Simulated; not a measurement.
A nudged elastic band was laid between two geometries of C2H7N3O (13 atoms, charge 0, multiplicity 1).

Method: RKS B3LYP-D4/def2-SVP.

- movable images: 7
- climbing image: yes
- spring: 5.0 eV/Å²
- optimiser: quadratic models (default)
- start path: through a guess of the saddle point
- force threshold: 0.03 eV/Å
- iteration limit: 60
- end points: relaxed

Initial state:

```xyz
13
Properties=species:S:1:pos:R:3
C -0.494 -1.385 -1.386
N 0.002 -1.164 -0.242
C 0.138 0.207 0.243
N -0.686 0.438 1.410
N 1.512 0.363 0.650
O -0.280 1.127 -0.755
H -0.820 -0.587 -2.074
H -0.613 -2.429 -1.715
H -1.645 0.149 1.214
H -0.340 -0.137 2.177
H 1.678 1.339 0.895
H 2.131 0.124 -0.124
H -0.564 1.920 -0.279
```

Final state:

```xyz
13
Properties=species:S:1:pos:R:3
C -0.870 -1.374 -1.695
N -0.109 -1.102 -0.669
C 0.117 0.180 0.082
N -0.707 0.319 1.257
N 1.487 0.130 0.517
O -0.207 1.204 -0.812
H -1.344 -0.407 -1.984
H 0.436 -1.851 -0.234
H -1.684 0.146 1.022
H -0.429 -0.352 1.973
H 1.688 0.926 1.122
H 2.106 0.183 -0.291
H -0.462 1.964 -0.271
```

(1) What changes between the two ends?

(2) What energy profile does the band end with?

(3) What is the geometry of the highest image?

## Answers

(1) Bonds broken: C1–H8. Bonds formed: N2–H8.

(2) The run converged. The highest image is number 4 of 0 to 8, 3.56 eV above the first end and 2.06 eV above the last; the last end lies 1.51 eV above the first. Neighbouring images differ by up to 1.6 eV, so the band resolves the path poorly. A vibrational analysis at the climbing image gives one clearly imaginary mode, 1954i cm⁻¹: a first-order saddle point. The orbitals stay closed-shell, which can raise the energy where a bond breaks towards radicals; this wasn't checked here.

| image | path coordinate (Å) | energy (eV) | C1–H8 (Å) | N2–H8 (Å) |
| --- | --- | --- | --- | --- |
| 0 | 0.00 | 0.00 | 1.10 | 2.04 |
| 1 | 0.37 | 0.09 | 1.10 | 1.97 |
| 2 | 0.73 | 0.73 | 1.09 | 1.77 |
| 3 | 1.10 | 2.30 | 1.14 | 1.48 |
| 4 | 1.47 | 3.56 | 1.33 | 1.19 |
| 5 | 1.86 | 2.52 | 1.66 | 1.03 |
| 6 | 2.25 | 1.64 | 1.93 | 1.02 |
| 7 | 2.65 | 1.51 | 2.01 | 1.02 |
| 8 | 3.04 | 1.51 | 2.02 | 1.02 |

(3) 
```xyz
13
Properties=species:S:1:pos:R:3
C -0.629 -1.339 -1.661
N -0.197 -1.116 -0.439
C 0.088 0.210 0.205
N -0.714 0.422 1.382
N 1.467 0.188 0.601
O -0.249 1.186 -0.748
H -0.829 -0.446 -2.300
H 0.006 -2.200 -0.873
H -1.687 0.187 1.185
H -0.391 -0.195 2.126
H 1.712 1.090 1.009
H 2.059 0.046 -0.217
H -0.617 1.931 -0.254
```

The run took 4.7 min on 2 threads of Intel(R) Xeon(R) 6975P-C (Granite Rapids), with other jobs on the host, peak memory 0.33 GiB.
